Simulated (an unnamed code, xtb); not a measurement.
## C4H12N+: which of two isomers lies lower

Structure X: `CC(C)(C)[NH3+]`, a singlet. Structure Y: `CC[C@H](C)[NH3+]`, a singlet. Both are isolated ions in the gas phase, relaxed with PBE0-D3(BJ)/def2-SVP; each stands in its lowest conformer found.

Q: Estimate E(Y) − E(X) at the level CCSD(T)/def2-SVP + ΔMP2/def2-TZVPP.

A: Calculated at CCSD(T)/def2-SVP + ΔMP2/def2-TZVPP: E(Y) − E(X) = +4.3 kcal/mol, so structure X lies lower.

How the difference moves with the method:

```json
{"level": "GFN2-xTB", "geometry": "GFN2-xTB", "E(Y) − E(X) (kcal/mol)": "+5.3", "departure from the last row (kcal/mol)": "+1.0", "job, with rough time for the two": "optimisation"}
{"level": "HF/STO-3G", "geometry": "GFN2-xTB", "E(Y) − E(X) (kcal/mol)": "+3.9", "departure from the last row (kcal/mol)": "−0.4", "job, with rough time for the two": "single point, 0.6 s"}
{"level": "r2SCAN-D4/def2-SVP", "geometry": "GFN2-xTB", "E(Y) − E(X) (kcal/mol)": "+4.5", "departure from the last row (kcal/mol)": "+0.2", "job, with rough time for the two": "single point, 4.4 s"}
{"level": "PBE0-D3(BJ)/def2-SVP", "geometry": "PBE0-D3(BJ)/def2-SVP", "E(Y) − E(X) (kcal/mol)": "+3.4", "departure from the last row (kcal/mol)": "−0.9", "job, with rough time for the two": "optimisation, 47 s"}
{"level": "HF/def2-SVP", "geometry": "PBE0-D3(BJ)/def2-SVP", "E(Y) − E(X) (kcal/mol)": "+3.1", "departure from the last row (kcal/mol)": "−1.2", "job, with rough time for the two": "part of the CCSD(T) run"}
{"level": "MP2/def2-SVP", "geometry": "PBE0-D3(BJ)/def2-SVP", "E(Y) − E(X) (kcal/mol)": "+5.0", "departure from the last row (kcal/mol)": "+0.8", "job, with rough time for the two": "part of the CCSD(T) run"}
{"level": "CCSD(T)/def2-SVP", "geometry": "PBE0-D3(BJ)/def2-SVP", "E(Y) − E(X) (kcal/mol)": "+4.7", "departure from the last row (kcal/mol)": "+0.4", "job, with rough time for the two": "single point"}
{"level": "CCSD(T)/def2-SVP + ΔMP2/def2-TZVPP", "geometry": "PBE0-D3(BJ)/def2-SVP", "E(Y) − E(X) (kcal/mol)": "+4.3", "departure from the last row (kcal/mol)": "", "job, with rough time for the two": "single point, 58 s"}
```

As drawn, both hold the same kinds of bond in the same numbers. Structure X has 3 methyl groups, Y 2.

The levels shown agree on the order. The largest departure from CCSD(T)/def2-SVP + ΔMP2/def2-TZVPP is that of HF/def2-SVP, 1.2 kcal/mol. The last row adds to CCSD(T) the change of the MP2 difference between the two basis sets, here −0.4 kcal/mol.

With harmonic frequencies from PBE0-D3(BJ)/def2-SVP (ideal gas, rigid rotor, one conformer each, 298.15 K, 1 atm): on the last row, ΔE + ΔZPE = +4.9, ΔH = +5.0, ΔG = +4.5 kcal/mol.

The correlated steps freeze 5 core orbitals. Mirror images aren't counted in ΔG. Codes used: unnamed code, xtb 6.7.1; the last row on 2 threads of Intel(R) Xeon(R) Platinum 8488C (Sapphire Rapids) on a shared host.
